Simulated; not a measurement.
CsCl-type TlCl, treated with PBE-D3(BJ) (plane waves, PAW).

Run with plane-wave cutoff 500 eV, 8×8×8 k mesh, gaussian smearing 0.02 eV, scalar-relativistic PAW data made under PBE.

Cell (relaxed at this level; an interatomic distance lies near a switch of the D3(BJ) dispersion term, which can move the cell):

```
CELL_PARAMETERS angstrom
      3.91742     0.00000     0.00000
      0.00000     3.91742     0.00000
      0.00000     0.00000     3.91742
ATOMIC_POSITIONS crystal
  Tl 0.00000 0.00000 0.00000
  Cl 0.50000 0.50000 0.50000
```

Question: What does this level give for the band gap?

Answer: 
band gap: 2.23 eV (on the SCF k mesh)

Spin–orbit coupling is not included; with these elements it can move the gap by several tenths of an eV or more.

Computed values are for the static lattice.

The program is a quantum-chemistry and plane-wave code.
